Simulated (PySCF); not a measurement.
# One shape, several levels: SiHF (SMILES F[SiH])

Wanted: a comparison of 6 runs (SVWN5/STO-6G, r2SCAN/STO-6G, CCSDT(Q)/STO-6G, NEVPT2(12,9)/STO-6G, QCISD(T)/STO-6G, CISD/STO-6G) of SiHF. 

The results are computed with PySCF 2.14.0.

9 further runs of the same task are left out: 9 set aside as unsound or not needed.

## Step 1: The system as given

The species is SiHF (3 atoms), meant as a singlet with charge 0. As SMILES, `F[SiH]`. The Si2–H3 distance was set to 1.849 Å, away from the relaxed value.

Bond lengths: F1–Si2 1.612 Å. A long bond or contact: Si2–H3 1.849 Å.

## Step 2: The energy at SVWN5/STO-6G (run 1)

Input file calc.py:

```python
from pyscf import gto, dft

molecule = gto.M(
    atom='''
F     -2.326892     0.555644    -1.229467
Si     0.086289     1.698928     0.237149
H      1.686392    -1.357957     0.784803
''',
    charge=0,
    unit='bohr',
    basis='sto-6g',
    verbose=3,
    max_memory=1860,
)

mf = dft.RKS(molecule, xc='svwn')
mf.conv_tol = 1e-10
mf.grids.level = 5
mf.kernel()
if not mf.converged:
    mf = mf.newton().run(mf.mo_coeff, mf.mo_occ)

etot = mf.e_tot
print('E = %.10f Eh' % etot)
```

Command:

```sh
$ OMP_NUM_THREADS=1 python calc.py
```

Log:

```text
converged SCF energy = -386.407478187603
E = -386.4074781876 Eh
```

Run time: 2.6 s. Hardware: 1 thread of Arm Neoverse N1, shared host; peak memory 0.13 GiB.

## Step 3: The energy at r2SCAN/STO-6G (run 2)

Input file run.py:

```python
from pyscf import gto, dft

mol = gto.M(
    atom=[
    ('F', (-1.231338, 0.294034, -0.650606)),
    ('Si', (0.045662, 0.899034, 0.125494)),
    ('H', (0.892400, -0.718600, 0.415300)),
],
    basis='sto-6g',
    max_memory=1860,
    verbose=4,
)

calc0 = dft.RKS(mol, xc='r2scan')
calc0.conv_tol = 1e-10
calc0.grids.level = 5
calc0.kernel()
if not calc0.converged:
    calc0 = calc0.newton().run(calc0.mo_coeff, calc0.mo_occ)

etot = calc0.e_tot
print('Final energy', etot)
```

Command:

```sh
$ OMP_NUM_THREADS=1 python run.py
```

Log:

```text
PySCF version 2.14.0

[... 72 lines left out ...]
converged SCF energy = -388.235358962737
Final energy -388.2353589627366
```

Wall time 4.2 s (1 thread of Arm Neoverse N1, shared host); peak memory 0.17 GiB.

Runs 3 to 5 aren't shown in full; the table further down has their settings and results.

## Step 4: A single-point energy at CISD/STO-6G (run 6)

Input file calc.py:

```python
from pyscf import gto, ci

molecule = gto.M(
    atom='''
F     -2.326892     0.555644    -1.229467
Si     0.086289     1.698928     0.237149
H      1.686392    -1.357957     0.784803
''',
    basis='sto-6g',
    unit='bohr',
    max_memory=1860,
    verbose=4,
    charge=0,
    spin=0,
)

mf = molecule.RHF()
mf.conv_tol = 1e-10
mf.kernel()
if not mf.converged:
    mf = mf.newton().run(mf.mo_coeff, mf.mo_occ)

cisd = ci.CISD(mf, frozen=6)
cisd.kernel()
e_tot = cisd.e_tot
print('E(%s) = %.9f' % ('CISD', e_tot))
```

Command:

```sh
$ OMP_NUM_THREADS=1 python calc.py
```

Log:

```text
PySCF version 2.14.0

[... 55 lines left out ...]
converged SCF energy = -387.33802787279
[... 1 line left out ...]
******** <class 'pyscf.ci.cisd.RCISD'> ********
CISD nocc = 6, nmo = 9
frozen orbitals 6
max_cycle = 50
direct = 0
conv_tol = 1e-09
max_cycle = 50
max_space = 12
lindep = 0
nroots = 1
Init t2, MP2 energy = -0.0604471857842535
RCISD converged
E(RCISD) = -387.417775384696  E_corr = -0.07974751190595208
E(CISD) = -387.417775385
```

It took 1.2 s on 1 thread of Arm Neoverse N1, shared host; peak memory 0.12 GiB.

## Step 5: All runs side by side

```
run                level  integration grid  frozen core orbitals  energy (Eh)  dipole moment (D) of the reference  HOMO energy (eV)  LUMO energy (eV)  wall time
  1         SVWN5/STO-6G                 5                     –  -386.407478                                0.90             -1.66              0.83      2.6 s
  2        r2SCAN/STO-6G                 5                     –  -388.235359                                1.11             -2.10              0.94      4.2 s
  3      CCSDT(Q)/STO-6G                 –                     6  -387.426235                                1.24             -6.11              6.03        2 s
  4  NEVPT2(12,9)/STO-6G                 –                     –  -387.428385                                1.24             -6.11              6.03      8.4 s
  5      QCISD(T)/STO-6G                 –                     6  -387.426587                                1.24             -6.11              6.03      1.3 s
  6          CISD/STO-6G                 –                     6  -387.417775                                1.24             -6.11              6.03      1.2 s
```

## Step 6: Summary of results

| quantity | value |
| --- | --- |
| run 6: total energy | -387.41778 Eh |
| run 6: dipole moment (Hartree–Fock density) | 1.24 D |
| run 6: HOMO energy (Hartree–Fock orbitals) | -6.11 eV |
| run 6: LUMO energy (Hartree–Fock orbitals) | 6.03 eV |
| run 6: HOMO–LUMO gap (Hartree–Fock orbitals) | 12.14 eV |
| run 6: correlation energy (6 core orbitals frozen) | -79.7 mEh |

In words: Totals of different functionals can't be ranked against each other. In runs 1, 2, 3, 4, 5, 6 the basis is minimal, so the values are rough. All runs together took 20 s, the longest 8.4 s.
